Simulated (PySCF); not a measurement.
Gas-phase reaction: 2 AlH₃ + C₄H₈ (1-butene) ⇌ 2 AlH(CH₃)₂

Energies from PySCF, thermal terms from the rigid-rotor harmonic-oscillator model, ideal gas at 1 bar. † marks an energy on the PBE0/def2-TZVP geometry and frequencies; other levels use their own. MP2 freezes the core. 6-31G* has spherical d functions here. All species are closed-shell singlets. B3LYP is the form with VWN-RPA correlation. AlH₃, AlH(CH₃)₂: computed as isolated molecules; such fragments, hydroxides, amides, oligomers or adducts are transient or little studied in the gas. MP2 isn't extrapolated to the basis-set limit.

```tsv
level	ΔH°(298 K), kJ
B3LYP/6-31G*	-224
B3LYP/def2-TZVP†	[?]
HF/6-31G*	-193
HF/def2-TZVP†	[?]
MP2/def2-SVP†	-229
MP2/def2-TZVPP†	[?]
PBE/def2-TZVP†	-262
PBE0/def2-QZVP†	-270
r2SCAN/def2-TZVP†	[?]
ωB97X-V/def2-TZVP†	-251
```

### Question
What belongs in the gaps?

### Answer

- B3LYP/def2-TZVP†, ΔH°(298 K), kJ: -240
- HF/def2-TZVP†, ΔH°(298 K), kJ: -200
- MP2/def2-TZVPP†, ΔH°(298 K), kJ: -263
- r2SCAN/def2-TZVP†, ΔH°(298 K), kJ: -272
